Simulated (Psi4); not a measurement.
**CH3ClMg (MgMeCl): wB97X-D/cc-pVTZ (sweep point 3)**

What is the vertical singlet–triplet gap of CH3ClMg (MgMeCl) at wB97X-D/cc-pVTZ (sweep point 3)? 

The calculation is run with Psi4 1.11.

4 further runs of the same task are left out: 4 set aside as unsound or not needed.

## 1. Starting point

CH3ClMg: 6 atoms, total charge 0, spin state singlet. As SMILES, `[CH3][Mg][Cl]`. The shape comes from GFN2-xTB, which is rough for such elements, and wasn't checked as a minimum.

Bond lengths: Mg1–C2 2.088 Å, Mg1–Cl6 2.152 Å, C2–H3 1.086 Å, C2–H4 1.086 Å, C2–H5 1.086 Å. Angles: C2–Mg1–Cl6 177.3°, Mg1–C2–H3 110.3°, Mg1–C2–H4 110.4°, Mg1–C2–H5 110.4°, H3–C2–H4 108.5°, H3–C2–H5 108.6°, H4–C2–H5 108.6°.

## 2. A single-point energy at wB97X-D/cc-pVTZ (sweep point 3)

File run.py:

```python
import psi4

psi4.set_memory('1600 MB')
psi4.set_num_threads(1)
psi4.set_output_file('output.dat', False)

mol = psi4.geometry("""
0 1
Mg    -0.015980     0.034710    -1.221940
C      0.002800     0.002360     0.865280
H     -0.439730     0.911680     1.260490
H      1.021450    -0.073600     1.233290
H     -0.563320    -0.847270     1.235870
Cl    -0.005220    -0.027880    -3.373000
symmetry c1
""")

psi4.set_options(dict(basis='cc-pVTZ', reference='rks', puream=True, scf_type='pk', dft_radial_points=35, dft_spherical_points=110))

result = psi4.energy('wb97x-d')
print('E =', round(result, 9))
for k, v in sorted(psi4.core.scalar_variables().items()):
    print(f'{k:45s} {v:18.10f}')
```

The run is started by

```
$ python run.py
```

output.dat:

```text
[...]
  Running in c1 symmetry.
[...]
  Nuclear repulsion =  103.673332364300862
[...]
  Multiplicity = 1
[...]
  Nalpha       = 19
  Nbeta        = 19
[...]
    Number of basis functions: 140
[...]
   @RKS iter   1:  -700.00524717350845   -5.76127e-01   5.32615e-03 DIIS/ADIIS
[...]
   @RKS iter   8:  -700.28435135371024   -2.06573e-07   5.17429e-07 DIIS
[...]
    Orbital Energies [Eh]
    ---------------------
    Doubly Occupied:
       1A   -101.688779     2A    -46.985026     3A    -10.249971
       4A     -9.547462     5A     -7.289330     6A     -7.287377
       7A     -7.287375     8A     -3.239115     9A     -1.971159
      10A     -1.971155    11A     -1.963035    12A     -0.867485
      13A     -0.759160    14A     -0.469373    15A     -0.469206
      16A     -0.427767    17A     -0.386362    18A     -0.386354
      19A     -0.340885
[...]
  @RKS Final Energy:  -700.28435135371024
   => Energetics <=
    Nuclear Repulsion Energy =            103.6733323643008617
    One-Electron Energy =               -1175.3177873912839004
    Two-Electron Energy =                 408.3949165403595316
    DFT Exchange-Correlation Energy =     -37.0330616569072646
    Empirical Dispersion Energy =          -0.0017512101794502
    VV10 Nonlocal Energy =                  0.0000000000000000
    Total Energy =                       -700.2843513537102353
[...]
 Multipole Moments:
 ------------------------------------------------------------------------------------
     Multipole            Electronic (a.u.)      Nuclear  (a.u.)        Total (a.u.)
 ------------------------------------------------------------------------------------
 L = 1.  Multiply by 2.5417464519 to convert [e a0] to [Debye]
 Dipole X            :         -0.0590823            0.0350723           -0.0240101
 Dipole Y            :          0.0645551            0.0205842            0.0851392
 Dipole Z            :         -9.2474991           10.0057976            0.7582984
 Magnitude           :                                                    0.7634407
[...]
```

On the terminal:

```text
E = -700.284351354
CURRENT ENERGY                                   -700.2843513537
CURRENT REFERENCE ENERGY                         -700.2843513537
DD SOLVATION ENERGY                                 0.0000000000
DFT FUNCTIONAL TOTAL ENERGY                      -700.2826001435
DFT TOTAL ENERGY                                 -700.2843513537
DFT VV10 ENERGY                                     0.0000000000
DFT XC ENERGY                                     -37.0330616569
DISPERSION CORRECTION ENERGY                       -0.0017512102
GRID ELECTRONS ALPHA                               18.9997772943
GRID ELECTRONS BETA                                18.9997772943
GRID ELECTRONS TOTAL                               37.9995545887
NUCLEAR REPULSION ENERGY                          103.6733323643
ONE-ELECTRON ENERGY                             -1175.3177873913
PCM POLARIZATION ENERGY                             0.0000000000
PE ENERGY                                           0.0000000000
SCF ITERATION ENERGY                             -700.2843513537
SCF ITERATIONS                                      8.0000000000
SCF TOTAL ENERGY                                 -700.2843513537
TWO-ELECTRON ENERGY                               408.3949165404
WB97X-D DISPERSION CORRECTION ENERGY               -0.0017512102
XC GRID RADIAL POINTS                              35.0000000000
XC GRID SPHERICAL POINTS                          110.0000000000
XC GRID TOTAL POINTS                            22616.0000000000
```

Run time: 35 s. Hardware: 1 thread of Intel Xeon 6975P-C (Granite Rapids), shared host; peak memory 1.5 GiB.

## 3. The triplet at the same level

File run.py:

```python
import psi4

psi4.set_memory('1600 MB')
psi4.set_num_threads(1)
psi4.set_output_file('run.log', False)

geom = psi4.geometry("""
0 3
Mg    -0.015980     0.034710    -1.221940
C      0.002800     0.002360     0.865280
H     -0.439730     0.911680     1.260490
H      1.021450    -0.073600     1.233290
H     -0.563320    -0.847270     1.235870
Cl    -0.005220    -0.027880    -3.373000
symmetry c1
""")

psi4.set_options({
    'basis': 'cc-pVTZ',
    'reference': 'uks',
    'puream': True,
    'scf_type': 'pk',
    'dft_radial_points': 35,
    'dft_spherical_points': 110,
    'maxiter': 150,
})

e = psi4.energy('wb97x-d')
print(f'total energy {e:.8f} hartree = {e * 27.211386:.5f} eV')
```

The run is started by

```
$ python run.py
```

run.log:

```text
[...]
  Running in c1 symmetry.
[...]
  Nuclear repulsion =  103.673332364300862
[...]
  Multiplicity = 3
[...]
  Nalpha       = 20
  Nbeta        = 18
[...]
    Number of basis functions: 140
[...]
   @UKS iter   1:  -699.68841286058944   -2.59293e-01   5.56366e-03 ADIIS/DIIS
[...]
   @UKS iter  12:  -700.10530798481147   -5.92903e-07   6.82309e-07 DIIS
[...]
   @S^2 Observed:                2.003750228E+00
[...]
    Orbital Energies [Eh]
    ---------------------
    Alpha Occupied:
       1A   -101.670825     2A    -47.014001     3A    -10.377829
       4A     -9.529792     5A     -7.272833     6A     -7.269384
       7A     -7.269378     8A     -3.262686     9A     -1.992739
      10A     -1.991400    11A     -1.991339    12A     -0.888306
      13A     -0.852102    14A     -0.578814    15A     -0.578148
      16A     -0.501068    17A     -0.411644    18A     -0.367755
      19A     -0.367735    20A     -0.177677
    Alpha Virtual:
      21A      0.019595    22A      0.019889    23A      0.066161
      24A      0.113446    25A      0.114212    26A      0.132202
[...]
  @UKS Final Energy:  -700.10530798481147
   => Energetics <=
    Nuclear Repulsion Energy =            103.6733323643008617
    One-Electron Energy =               -1174.2561958126248101
    Two-Electron Energy =                 407.4448462448199280
    DFT Exchange-Correlation Energy =     -36.9655395711280050
    Empirical Dispersion Energy =          -0.0017512101794502
    VV10 Nonlocal Energy =                  0.0000000000000000
    Total Energy =                       -700.1053079848114749
[...]
 Multipole Moments:
 ------------------------------------------------------------------------------------
     Multipole            Electronic (a.u.)      Nuclear  (a.u.)        Total (a.u.)
 ------------------------------------------------------------------------------------
 L = 1.  Multiply by 2.5417464519 to convert [e a0] to [Debye]
 Dipole X            :          0.0382799            0.0350723            0.0733522
 Dipole Y            :         -0.2246515            0.0205842           -0.2040673
 Dipole Z            :         -7.4189854           10.0057976            2.5868121
 Magnitude           :                                                    2.5958854
[...]
```

Standard output:

```text
total energy -700.10530798 hartree = -19050.83578 eV
```

Wall time 44 s (1 thread of Intel Xeon 6975P-C (Granite Rapids), shared host); peak memory 1.5 GiB.

## 4. What came out

At wB97X-D/cc-pVTZ (sweep point 3):

| quantity | value |
| --- | --- |
| singlet: total energy | -700.28435 Eh |
| singlet: dipole moment | 1.94 D |
| singlet: HOMO energy | -9.28 eV |
| singlet: LUMO energy | 0.50 eV |
| singlet: HOMO–LUMO gap | 9.78 eV |
| singlet: dispersion energy | -4.60 kJ/mol |
| triplet: total energy | -700.10531 Eh |
| triplet: dipole moment | 6.60 D |
| triplet: HOMO energy (highest over α and β) | -4.83 eV |
| triplet: LUMO energy (lowest over α and β) | -4.59 eV |
| triplet: dispersion energy | -4.60 kJ/mol |
| triplet: ⟨S²⟩ | 2.004 |
| vertical energy of the triplet above the singlet | 4.872 eV |

What this shows: At this shape the triplet lies 4.87 eV (112 kcal/mol) above the singlet.
